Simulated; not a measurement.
The input, for the program:

```yaml
crystal:
  periodic: [false, false, false]
  atoms:
    - {symbol: Na, position_ang: [0.000000, 0.000000, 0.000000]}
    - {symbol: H, position_ang: [0.000000, 0.000000, -3.903667]}
    - {symbol: H, position_ang: [0.000000, 0.000000, 3.903667]}
basis:
  gaussian: {orbitals: x2c-TZVPPall, fitting: {mean_field: def2-universal-jkfit}}
total_charge: -1
magnetization: {spin_polarized: true, initial_magnetization: 0}
correlation: {method: bccd, electrons: outside_noble_gas}
```

```sh
$ dft run in.yaml --threads 1 --pin off --events-out ev --progress --plain --max-ram 2393MiB
```

Problem. What does the program do with this input?

Solution. Converged. The input was made wrong on purpose (coordinates in the wrong unit), so the run isn't a sound calculation of what was asked.
```
148 factors; integrals over basis functions are off by at most 1.6e0 eV
mean field evaluation 1: about -4436.4734 eV, gradient 5.0e0 eV
mean field evaluation 2: about -4437.0094 eV, gradient 9.8e-1 eV
mean field evaluation 4: about -4437.0325 eV, gradient 3.6e-3 eV
mean field evaluation 8: about -4437.1233 eV, gradient 6.8e-1 eV
mean field evaluation 16: about -4437.4118 eV, gradient 2.5e-4 eV
mean field evaluation 32: about -4437.5237 eV, gradient 6.8e-2 eV
mean field evaluation 64: about -4436.4915 eV, gradient 4.9e0 eV
mean field evaluation 96: about -4436.0399 eV, gradient 7.5e0 eV
mean field evaluation 128: about -4422.9081 eV, gradient 8.0e0 eV
mean field evaluation 160: about -4434.7750 eV, gradient 1.5e-2 eV
...
cycle  11  -1.65805240 eV  change   -1.1e-3 eV  update   7.4e-4
cycle  12  -1.65807986 eV  change   -2.7e-5 eV  update   3.1e-4
cycle  13  -1.65793180 eV  change    1.5e-4 eV  update   1.7e-4
cycle  14  -1.65796842 eV  change   -3.7e-5 eV  update   9.1e-5
cycle  15  -1.65802135 eV  change   -5.3e-5 eV  update   5.6e-5
cycle  16  -1.65805615 eV  change   -3.5e-5 eV  update   3.0e-5
cycle  17  -1.65804828 eV  change    7.9e-6 eV  update   1.8e-5
cycle  18  -1.65802989 eV  change    1.8e-5 eV  update   9.3e-6
cycle  19  -1.65802390 eV  change    6.0e-6 eV  update   4.3e-6
cycle  20  -1.65802326 eV  change    6.4e-7 eV  update   2.1e-6
Total energy: -4439.06985542 eV, -163.1328082769 hartree
Relativity: scalar
```

Timing: the BCCD/x2c-TZVPPall run behind this (3 atoms in its input) took 3.8 s of wall time on one thread of AMD EPYC 7B13. The host was shared with other jobs. The program was a development build.
